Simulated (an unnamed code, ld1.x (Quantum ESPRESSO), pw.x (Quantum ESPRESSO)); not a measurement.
# Equation-of-state test of one ultrasoft potential (P (Z = 15))

```
Element                 : phosphorus (P)
Generator               : ld1.x (Quantum ESPRESSO) 7.5
Type                    : ultrasoft
Functional              : PBE
Relativity              : scalar-relativistic
Frozen core             : [Ne]
Valence charge          : 5
Reference configuration : 3s2 3p2 (charge +1)
Partial waves           : 3s (bound): rcut 1.35, rcutus 1.65 bohr; 3s channel at 3 Ry: rcut 1.35, rcutus 1.65 bohr; 3p (bound): rcut 1.05, rcutus 1.35 bohr; 3p channel at -0.25 Ry: rcut 1.05, rcutus 1.35 bohr
Local potential         : all-electron potential smoothed inside 1.45 bohr (lloc = -1)
Core correction         : a·sin(br)/r model core inside 1.25 bohr
Augmentation charge     : built from norm-conserving waves at rcut, not smoothed further
```

Atomic tests: cutoffs needed: 15 Ry and 30 Ry (the cutoffs (Ry, on a coarse ladder) from which the occupation-weighted sum of valence levels, in a spherical-Bessel basis at the reference potential, stays within 10 and 1 mRy of its value at 400 Ry); ghost test: no extra level below or beside the all-electron valence levels (s, p, d, f tested) (spherical-Bessel basis up to 400 Ry, 20 bohr box); largest excitation error: +80 meV (all-electron minus pseudo) for 3s0 3p5, out of 7 test configurations.

Crystal test: sc P in pw.x 7.5, no spin, 13³ k-points, Fermi–Dirac smearing 0.01 Ry, cutoffs 40/600 Ry. The reference is all-electron LAPW (unnamed code) with the same functional, mesh and smearing; V0 and B0 come from Birch–Murnaghan fits to the pressures at five volumes. Errors are pseudo minus all-electron; Δ is the rms difference of the E(V) curves that follow from these fits, minima aligned, over ±6 % about the mean V0. Mesh and smearing are coarse, so the numbers serve the comparison and aren't converged zero-temperature values; the lattice is a test structure that the element need not adopt.

| V (Å³/atom) | P all-electron (GPa) | P pseudo (GPa) |
| --- | --- | --- |
| 13.890 | 7.01 | 13.04 |
| 14.255 | 3.42 | 8.92 |
| 14.621 | 0.27 | 5.37 |
| 14.987 | -2.41 | 2.35 |
| 15.352 | -4.62 | -0.15 |

All-electron: a0 = 2.447 Å (V0 = 14.66 Å³/atom), B0 = 113.3 GPa.

Pseudopotential: mean pressure error (GPa): +5.17; a0 (Å): 2.484; a0 error (%): +1.50; B0 error (%): -12.8; Δ (meV/atom): 15.6. This is a poor potential for the solid.

At the middle volume, how do free energy and pressure move when the wave cutoff is lowered (ecutrho held at 600 Ry)?

```csv
cutoff (Ry),shift of F (meV/atom),shift of P (GPa)
18,+99.2,-1.19
24,+38.5,-1.17
32,+3.1,-0.27
```

Input at the middle volume:

```
&control
  calculation='scf', prefix='x', pseudo_dir='./', outdir='./tmp', tstress=.true., disk_io='none'
/
&system
  ibrav=0, nat=1, ntyp=1, ecutwfc=40, ecutrho=600, nbnd=9,
  occupations='smearing', smearing='fd', degauss=0.01
/
&electrons
  conv_thr=1e-09, mixing_beta=0.4, electron_maxstep=70
/
ATOMIC_SPECIES
P 1.0 P.UPF
CELL_PARAMETERS angstrom
  2.44526365 0.00000000 0.00000000
  0.00000000 2.44526365 0.00000000
  0.00000000 0.00000000 2.44526365
ATOMIC_POSITIONS crystal
P 0.0000 0.0000 0.0000
K_POINTS automatic
13 13 13 0 0 0
```

```bash
pw.x < P.scf.in > P.scf.out
```

Lines of the output:

```
Message from routine setup:
     using ibrav=0 with symmetry is DISCOURAGED, use correct ibrav instead
     lattice parameter (alat)  =       4.6209  a.u.
     unit-cell volume          =      98.6674 (a.u.)^3
     number of electrons       =         5.00
     number of Kohn-Sham states=            9
     kinetic-energy cutoff     =      40.0000  Ry
     charge density cutoff     =     600.0000  Ry
     scf convergence threshold =      1.0E-09
     Exchange-correlation= PBE
     number of k points=    84  Fermi-Dirac smearing, width (Ry)=  0.0100
     iteration #  1     ecut=    40.00 Ry     beta= 0.40
     total energy              =     -13.72011804 Ry
     estimated scf accuracy    <       0.04162828 Ry
     iteration #  2     ecut=    40.00 Ry     beta= 0.40
     total energy              =     -13.71637854 Ry
     estimated scf accuracy    <       0.01095958 Ry
     iteration #  3     ecut=    40.00 Ry     beta= 0.40
     total energy              =     -13.71732750 Ry
     estimated scf accuracy    <       0.00007933 Ry
     iteration #  4     ecut=    40.00 Ry     beta= 0.40
     total energy              =     -13.71736215 Ry
     estimated scf accuracy    <       0.00000257 Ry
     iteration #  5     ecut=    40.00 Ry     beta= 0.40
     total energy              =     -13.71733545 Ry
     estimated scf accuracy    <       0.00000168 Ry
     iteration #  6     ecut=    40.00 Ry     beta= 0.40
     total energy              =     -13.71736612 Ry
     estimated scf accuracy    <       0.00001039 Ry
     iteration #  7     ecut=    40.00 Ry     beta= 0.40
     total energy              =     -13.71737043 Ry
     estimated scf accuracy    <          2.6E-09 Ry
     iteration #  8     ecut=    40.00 Ry     beta= 0.40
     total energy              =     -13.71737097 Ry
     estimated scf accuracy    <       0.00000001 Ry
     iteration #  9     ecut=    40.00 Ry     beta= 0.40
     total energy              =     -13.71737115 Ry
     estimated scf accuracy    <          1.8E-09 Ry
     iteration # 10     ecut=    40.00 Ry     beta= 0.40
     the Fermi energy is    11.1521 ev
!    total energy              =     -13.71737123 Ry
     estimated scf accuracy    <          1.9E-12 Ry
     smearing contrib. (-TS)   =      -0.00127939 Ry
     The total energy is F=E-TS. E is the sum of the following terms:
     one-electron contribution =       5.30068484 Ry
     hartree contribution      =       0.42463878 Ry
     xc contribution           =      -4.09099337 Ry
     ewald contribution        =     -15.35042210 Ry
     convergence has been achieved in  10 iterations
          total   stress  (Ry/bohr**3)                   (kbar)     P=       53.65
     Message from routine punch:
     Nothing written, as per user request (disk_io='none')
```

The run at the middle volume (84 k-points, 10 iterations) took about 3.4 s on one core of a shared host (Intel(R) Xeon(R) 6975P-C, 192 threads, 1512 GiB, load 76).
